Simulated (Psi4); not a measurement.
**SiH2F2 (SiF2H2): UHF/cc-pVQZ (density fitting)**

What is the electrostatic solvation energy at fixed shape (C-PCM, methanol) of SiH2F2 (SiF2H2) at UHF/cc-pVQZ (density fitting)? 

The results are computed with Psi4 1.11.

2 further runs of the same task are left out: 1 that didn't finish, 1 set aside as unsound or not needed.

### Step 1. Starting point

The species is SiH2F2 (5 atoms), meant as a singlet with charge 0. As SMILES, `[H][Si]([H])(F)F`. Geometry: relaxed at GFN2-xTB.

Bond lengths: Si1–F2 1.594 Å, Si1–F3 1.594 Å, Si1–H4 1.442 Å, Si1–H5 1.443 Å. Angles: F2–Si1–F3 103.0°, F2–Si1–H4 107.9°, F2–Si1–H5 107.9°, F3–Si1–H4 107.9°, F3–Si1–H5 108.0°, H4–Si1–H5 120.8°.

### Step 2. The energy at UHF/cc-pVQZ (density fitting)

Input file job.dat:

```
memory 1.6 GB

molecule m {
  0 1
  Si
  F 1 1.594086
  F 1 1.593871 2 102.98884
  H 1 1.442356 3 107.94831 2 113.95169
  H 1 1.442934 4 120.75254 2 124.58347
  units angstrom
  symmetry c1
}

set basis cc-pVQZ
set reference uhf
set scf_type df

energy_value, wavefunction = energy('hf', return_wfn=True)
print_variables()
```

The run is started by

```console
$ psi4 job.dat job.out -n 1
```

job.out:

```text
[...]
  Running in c1 symmetry.
[...]
  Nuclear repulsion =  119.076701873611711
[...]
  Multiplicity = 1
[...]
  Nalpha       = 17
  Nbeta        = 17
[...]
    Number of basis functions: 229
[...]
   @DF-UHF iter   1:  -489.15871993579293   -7.88572e-01   1.87257e-03 DIIS/ADIIS
[...]
   @DF-UHF iter   6:  -489.22456630016609   -3.29166e-07   6.10778e-07 DIIS
[...]
   @S^2 Observed:               -2.700062396E-13
[...]
    Orbital Energies [Eh]
    ---------------------
    Alpha Occupied:
       1A    -68.851086     2A    -26.291665     3A    -26.291491
       4A     -6.191828     5A     -4.299722     6A     -4.299065
       7A     -4.298085     8A     -1.606250     9A     -1.585275
      10A     -0.803704    11A     -0.714680    12A     -0.700635
      13A     -0.696427    14A     -0.659987    15A     -0.640786
      16A     -0.601349    17A     -0.513730
    Alpha Virtual:
      18A      0.096949    19A      0.107800    20A      0.154345
      21A      0.157651    22A      0.216651    23A      0.224055
      24A      0.280392    25A      0.280474    26A      0.307087
[...]
  @DF-UHF Final Energy:  -489.22456630016609
   => Energetics <=
    Nuclear Repulsion Energy =            119.0767018736117109
    One-Electron Energy =                -918.5108890774827159
    Two-Electron Energy =                 310.2096209037049448
    Total Energy =                       -489.2245663001660887
  UHF NO Occupations:
  HONO-2 :   15  A 2.0000000
  HONO-1 :   16  A 2.0000000
[...]
 Multipole Moments:
 ------------------------------------------------------------------------------------
     Multipole            Electronic (a.u.)      Nuclear  (a.u.)        Total (a.u.)
 ------------------------------------------------------------------------------------
 L = 1.  Multiply by 2.5417464519 to convert [e a0] to [Debye]
 Dipole X            :         -0.0001061            0.0001373            0.0000312
 Dipole Y            :          1.8307987           -2.5168927           -0.6860940
 Dipole Z            :          1.4523353           -1.9999457           -0.5476104
 Magnitude           :                                                    0.8778395
[...]
```

It took 4.2 s on 1 thread of Intel Xeon 6975P-C (Granite Rapids), shared host; peak memory 0.49 GiB.

### Step 3. The energy at UHF/cc-pVQZ (density fitting, C-PCM methanol)

Input file calc.inp:

```
memory 1600 MB

molecule system {
  0 1
  Si    -0.091360     0.000560    -0.064290
  F      0.009240    -0.018840     1.526500
  F      1.436020     0.010630    -0.519740
  H     -0.680140     1.257800    -0.455540
  H     -0.673740    -1.250150    -0.486920
  symmetry c1
}

set basis cc-pVQZ
set reference uhf
set scf_type df
set pcm true

pcm = {
  Units = Angstrom
  Medium {
    SolverType = CPCM
    Solvent = Methanol
  }
  Cavity {
    Type = GePol
    RadiiSet = UFF
    Scaling = False
    Area = 0.4
    Mode = Implicit
  }
}

energy('scf')
```

The run is started by

```console
$ psi4 -n 1 calc.inp calc.out
```

calc.out:

```text
[...]
  Running in c1 symmetry.
[...]
  Nuclear repulsion =  119.076698466433129
[...]
  Multiplicity = 1
[...]
  Nalpha       = 17
  Nbeta        = 17
[...]
    Number of basis functions: 229
[...]
   @DF-UHF iter   1:  -489.16825223324832   -7.95896e-01   1.85979e-03 ADIIS/DIIS
[...]
   @DF-UHF iter   6:  -489.23239997361742   -3.46333e-07   5.90832e-07 DIIS
[...]
   @S^2 Observed:                4.973799150E-14
[...]
    Orbital Energies [Eh]
    ---------------------
    Alpha Occupied:
       1A    -68.838842     2A    -26.290878     3A    -26.290742
       4A     -6.179494     5A     -4.287471     6A     -4.286723
       7A     -4.285450     8A     -1.606468     9A     -1.585795
      10A     -0.800647    11A     -0.716755    12A     -0.699089
      13A     -0.694925    14A     -0.661038    15A     -0.642094
      16A     -0.588309    17A     -0.496490
    Alpha Virtual:
      18A      0.113353    19A      0.121966    20A      0.158897
      21A      0.175057    22A      0.225629    23A      0.238508
      24A      0.290472    25A      0.291589    26A      0.324508
[...]
  @DF-UHF Final Energy:  -489.23239997361742
   => Energetics <=
    Nuclear Repulsion Energy =            119.0766984664331289
    One-Electron Energy =                -918.5143671424227705
    Two-Electron Energy =                 310.2139977741973098
    PCM Polarization Energy =              -0.0087290718250285
    Total Energy =                       -489.2323999736174187
  UHF NO Occupations:
  HONO-2 :   15  A 2.0000000
[...]
 Multipole Moments:
 ------------------------------------------------------------------------------------
     Multipole            Electronic (a.u.)      Nuclear  (a.u.)        Total (a.u.)
 ------------------------------------------------------------------------------------
 L = 1.  Multiply by 2.5417464519 to convert [e a0] to [Debye]
 Dipole X            :          1.7806161           -2.6380780           -0.8574619
 Dipole Y            :         -0.0100595            0.0149484            0.0048889
 Dipole Z            :          1.2371676           -1.8370770           -0.5999094
 Magnitude           :                                                    1.0464970
[...]
```

Wall time 7.2 s (1 thread of Intel Xeon 6975P-C (Granite Rapids), shared host); peak memory 0.5 GiB.

### Step 4. Results

Level: UHF/cc-pVQZ (density fitting).

| quantity | value |
| --- | --- |
| gas phase: total energy | -489.22457 Eh |
| gas phase: dipole moment | 2.23 D |
| gas phase: HOMO energy | -13.98 eV |
| gas phase: LUMO energy | 2.64 eV |
| gas phase: HOMO–LUMO gap | 16.62 eV |
| C-PCM, methanol: total energy | -489.23240 Eh |
| C-PCM, methanol: dipole moment | 2.66 D |
| C-PCM, methanol: HOMO energy | -13.51 eV |
| C-PCM, methanol: LUMO energy | 3.08 eV |
| C-PCM, methanol: HOMO–LUMO gap | 16.59 eV |
| C-PCM, methanol: solvent term in the energy | -22.9 kJ/mol |
| energy change from gas to solvent at fixed shape | -0.213 eV |

The solvent model (C-PCM, methanol) lowers the energy by 0.21 eV (−4.9 kcal/mol) at the same shape. It holds the electrostatic part alone, without cavity or dispersion terms.
